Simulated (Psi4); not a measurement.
# SiO (SMILES O=[Si]): PBE0/def2-TZVPPD

Aim: the vertical singlet–triplet gap of SiO at PBE0/def2-TZVPPD, from 2 runs. 

Program for the calculation: Psi4 1.11.

1 further run of the same task is left out (it didn't finish).

### Step 1. The structure to begin with

SiO has 2 atoms, charge 0, and is taken as a singlet. SMILES: `O=[Si]`. Geometry: relaxed at PBE0-D4/def2-TZVP.

Bond lengths: O1–Si2 1.509 Å.

### Step 2. Energy and forces at PBE0/def2-TZVPPD

input.inp reads:

```
memory 1.6 GB

molecule {
  0 1
  O     -0.640700     0.231500    -0.324000
  Si     0.640700    -0.231500     0.324000
  symmetry c1
}

set {
  reference rks
  puream true
  e_convergence 1e-09
  d_convergence 1e-08
  scf_type pk
  dft_radial_points 99
  dft_spherical_points 590
}

e_tot, wfn = gradient("pbe0/def2-TZVPPD", return_wfn=True)
```

Run with:

```
$ psi4 -n 1 input.inp input.out
```

input.out, shortened:

```text
[...]
  Running in c1 symmetry.
[...]
  Nuclear repulsion =   39.283332351226669
[...]
  Multiplicity = 1
[...]
  Nalpha       = 11
  Nbeta        = 11
[...]
    Number of basis functions: 88
[...]
   @RKS iter   1:  -364.26136174776934   -3.15349e-01   9.94360e-03 ADIIS/DIIS
[...]
   @RKS iter  11:  -364.55956338827218   -2.17142e-11   1.42269e-09 DIIS
[...]
    Orbital Energies [Eh]
    ---------------------
    Doubly Occupied:
       1A    -66.285821     2A    -19.194736     3A     -5.365406
       4A     -3.700135     5A     -3.700135     6A     -3.693752
       7A     -0.970454     8A     -0.453835     9A     -0.349467
      10A     -0.349467    11A     -0.324524
[...]
  @RKS Final Energy:  -364.55956338827218
   => Energetics <=
    Nuclear Repulsion Energy =             39.2833323512266688
    One-Electron Energy =                -583.2064611487919592
    Two-Electron Energy =                 201.4871680141698960
    DFT Exchange-Correlation Energy =     -22.1236026048768437
    Empirical Dispersion Energy =           0.0000000000000000
    VV10 Nonlocal Energy =                  0.0000000000000000
    Total Energy =                       -364.5595633882721813
[...]
 Multipole Moments:
 ------------------------------------------------------------------------------------
     Multipole            Electronic (a.u.)      Nuclear  (a.u.)        Total (a.u.)
 ------------------------------------------------------------------------------------
 L = 1.  Multiply by 2.5417464519 to convert [e a0] to [Debye]
 Dipole X            :         -0.0000000            0.0000000           -0.0000000
 Dipole Y            :          0.0000000            0.0000000            0.0000000
 Dipole Z            :          1.2244996            0.0073522            1.2318518
 Magnitude           :                                                    1.2318518
[...]
  -Total Gradient:
     Atom            X                  Y                   Z
    ------   -----------------  -----------------  -----------------
       1        0.000000000013    -0.000000000002    -0.000329241690
       2       -0.000000000013     0.000000000002     0.000330388459
[...]
```

Wall time 9.3 s (1 thread of AMD EPYC 7R43 (Zen 3), shared host); peak memory 0.58 GiB.

### Step 3. The triplet at the same level

input.json reads:

```json
{
 "schema_name": "qcschema_input",
 "schema_version": 1,
 "molecule": {
  "schema_name": "qcschema_molecule",
  "schema_version": 2,
  "symbols": ["O", "Si"],
  "geometry": [-1.21074753, 0.4374716, -0.61227126, 1.21074753, -0.4374716, 0.61227126],
  "molecular_charge": 0,
  "molecular_multiplicity": 3,
  "fix_symmetry": "c1"
 },
 "driver": "gradient",
 "model": {
  "method": "pbe0",
  "basis": "def2-TZVPPD"
 },
 "keywords": {
  "reference": "uks",
  "puream": true,
  "e_convergence": 1e-09,
  "d_convergence": 1e-08,
  "scf_type": "pk",
  "dft_radial_points": 99,
  "dft_spherical_points": 590,
  "maxiter": 200,
  "scf_properties": ["WIBERG_LOWDIN_INDICES", "DIPOLE", "QUADRUPOLE"]
 }
}
```

Run with:

```
$ psi4 --qcschema input.json -n 1 --memory 1600MB
```

stdout, shortened:

```text
[...]
  Running in c1 symmetry.
[...]
  Nuclear repulsion =   39.283332356482084
[...]
  Multiplicity = 3
[...]
  Nalpha       = 12
  Nbeta        = 10
[...]
    Number of basis functions: 88
[...]
   @UKS iter   1:  -364.09735073476406   -1.51334e-01   9.97223e-03 ADIIS/DIIS
[...]
   @UKS iter  13:  -364.41474288254147   -1.19371e-11   5.02743e-09 DIIS
[...]
   @S^2 Observed:                2.008662585E+00
[...]
  @UKS Final Energy:  -364.41474288254147
   => Energetics <=
    Nuclear Repulsion Energy =             39.2833323564820844
    One-Electron Energy =                -582.4567184994355102
    Two-Electron Energy =                 200.8813777772562048
    DFT Exchange-Correlation Energy =     -22.1227345168443001
    Empirical Dispersion Energy =           0.0000000000000000
    VV10 Nonlocal Energy =                  0.0000000000000000
    Total Energy =                       -364.4147428825414750
[...]
 Multipole Moments:
 ------------------------------------------------------------------------------------
     Multipole            Electronic (a.u.)      Nuclear  (a.u.)        Total (a.u.)
 ------------------------------------------------------------------------------------
 L = 1.  Multiply by 2.5417464519 to convert [e a0] to [Debye]
 Dipole X            :          0.0000000            0.0000000            0.0000000
 Dipole Y            :         -0.0000000           -0.0000000           -0.0000000
 Dipole Z            :          0.9873814            0.0073522            0.9947336
 Magnitude           :                                                    0.9947336
 L = 2.  Multiply by 1.3450342976 to convert [e a0^2] to [Debye ang]
 Quadrupole XX       :        -12.1151244            0.0000000          -12.1151244
 Quadrupole XY       :          0.9436028            0.0000000            0.9436028
[...]
  -Total Gradient:
     Atom            X                  Y                   Z
    ------   -----------------  -----------------  -----------------
       1       -0.000000000004    -0.000000000001     0.047706438394
       2        0.000000000004     0.000000000001    -0.047705887635
[...]
```

The result, in JSON:

```text
{
 "driver": "gradient",
 "model": {
  "method": "pbe0",
  "basis": "def2-TZVPPD"
 },
 "success": true,
 "return_result": [-4.3827246879189314e-12, -7.431648783633861e-13, 0.047706438393964656, 4.011976518620422e-12, 6.719201251708028e-13, -0.04770588763453942],
 "properties": {
  "calcinfo_nbasis": 88,
  "calcinfo_nmo": 88,
  "calcinfo_nalpha": 12,
  "calcinfo_nbeta": 10,
  "calcinfo_natom": 2,
  "nuclear_repulsion_energy": 39.283332356482084,
  "return_energy": -364.4147428825415,
  "return_gradient": [-4.3827246879189314e-12, -7.431648783633861e-13, 0.047706438393964656, 4.011976518620422e-12, 6.719201251708028e-13, -0.04770588763453942],
  "scf_one_electron_energy": -582.4567184994355,
  "scf_two_electron_energy": 200.8813777772562,
  "scf_xc_energy": -22.1227345168443,
  "scf_dipole_moment": [3.414469645493947e-10, -4.518440831562276e-11, 0.9947336491210624],
  "scf_total_energy": -364.4147428825415,
  "scf_total_gradient": [-4.3827246879189314e-12, -7.431648783633861e-13, 0.047706438393964656, 4.011976518620422e-12, 6.719201251708028e-13, -0.04770588763453942],
  "scf_iterations": 13
 }
}
```

Run time: 14 s. Hardware: 1 thread of AMD EPYC 7R43 (Zen 3), shared host; peak memory 0.58 GiB.

### Step 4. Results

At PBE0/def2-TZVPPD:

| quantity | value |
| --- | --- |
| singlet: total energy | -364.55956 Eh |
| singlet: dipole moment | 3.13 D |
| singlet: HOMO energy | -8.83 eV |
| singlet: LUMO energy | -2.03 eV |
| singlet: HOMO–LUMO gap | 6.80 eV |
| singlet: largest force on an atom | 0.017 eV/Å |
| triplet: total energy | -364.41474 Eh |
| triplet: dipole moment | 2.53 D |
| triplet: HOMO energy (highest over α and β) | -4.98 eV |
| triplet: ⟨S²⟩ | 2.009 |
| triplet: largest force on an atom | 2.453 eV/Å |
| vertical energy of the triplet above the singlet | 3.941 eV |

What this shows: At this shape the triplet lies 3.94 eV (91 kcal/mol) above the singlet.
